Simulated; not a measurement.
in.yaml

```yaml
crystal:
  periodic: [false, false, false]
  atoms:
    - {symbol: B, position_ang: [-2.052898, 0.000000, 0.000000]}
    - {symbol: H, position_ang: [-2.649631, 1.033571, 0.000000]}
    - {symbol: H, position_ang: [-2.649631, -1.033571, 0.000000]}
    - {symbol: H, position_ang: [-0.859433, 0.000000, 0.000000]}
    - {symbol: Cl, position_ang: [0.801102, 0.000000, 0.000000]}
basis:
  gaussian: {orbitals: cc-pVDZ}
magnetization: {spin_polarized: true, initial_magnetization: 1}
hamiltonian: {xc: {name: revPBE}}
```

```sh
$ dft run in.yaml --threads 1 --pin off --events-out ev --progress --plain --max-ram 2393MiB
```

(1) Roughly how long does this take on 1 thread of Arm Neoverse V1, shared host, and how much host memory?

```
592 factors; their error is unknown
mean field evaluation 1: about -13241.4964 eV, gradient 1.1e1 eV
mean field evaluation 2: about -13241.1873 eV, gradient 1.3e1 eV
mean field evaluation 4: about -13242.5479 eV, gradient 4.7e-1 eV
mean field evaluation 8: about -13242.5151 eV, gradient 7.1e-2 eV
mean field evaluation 16: about -13240.1565 eV, gradient 8.2e0 eV
mean field -13242.51516653 eV, -486.6534562710 hartree, gradient 2.2e-5 eV, S^2 0.751942; 0 other end points of the search recorded, 0 dependent functions left out
reference -13242.51520079 eV, -486.6534575297 hartree; 13, 12 occupied and 34, 35 virtual orbitals, 592 factors
Total energy: -13242.51520079 eV, -486.6534575297 hartree
```

Results:

(1) 1.1 s wall and 0.17 GiB.
